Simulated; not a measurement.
C3H2O2. Charge 0, multiplicity 1. The bonds changed during the relaxation, so this is another structure than the one it started from.

```xyz
7

O    -2.426   -0.005   -0.352
C    -1.353   -0.177    0.007
C    -0.103   -0.361    0.406
C     0.979    0.349   -0.263
O     0.850    1.120   -1.182
H     0.076   -1.042    1.228
H     1.977    0.116    0.157
```

Problem. List the harmonic frequencies (cm⁻¹, unscaled) at PBE0-D4/def2-TZVP. (An estimate is asked.)

Solution. Computed: 140, 217, 464, 563, 607, 805, 961, 1013, 1116, 1407, 1419, 1777, 2263, 2943, 3236.

Problem. Is this a minimum?

Solution. Yes, all 15 modes are real.

Problem. Give the ideal-gas thermochemistry at 298.15 K and 1 bar (rigid rotor, harmonic oscillator; point group Cs, symmetry number 1).

Solution. Zero-point energy 113.2 kJ/mol; H(298) − E = 128.3 kJ/mol; entropy 296.3 J/(mol·K), of which translation 161.8, rotation 105.2, vibration 29.2; G(298) − E = 40.0 kJ/mol.

Problem. And at 400, 500, 600, 800 and 1000 K?

Solution. 
| T (K) | H − E (kJ/mol) | S (J/mol/K) | G − E (kJ/mol) |
| --- | --- | --- | --- |
| 400 | 136.3 | 319.1 | 8.7 |
| 500 | 145.3 | 339.1 | -24.3 |
| 600 | 155.2 | 357.1 | -59.1 |
| 800 | 177.3 | 388.9 | -133.8 |
| 1000 | 201.7 | 416.0 | -214.3 |

Problem. Rotational constants (cm⁻¹)?

Solution. 0.5045, 0.119, 0.09626.

Wall-clock times of runs on this molecule (7 atoms): PBE0-D4/def2-TZVP relaxation, 25 s; PBE0-D4/def2-TZVP vibrational analysis, 85 s. They ran on 2 threads of Arm Neoverse V1. The hosts were shared, and the program was a development build.
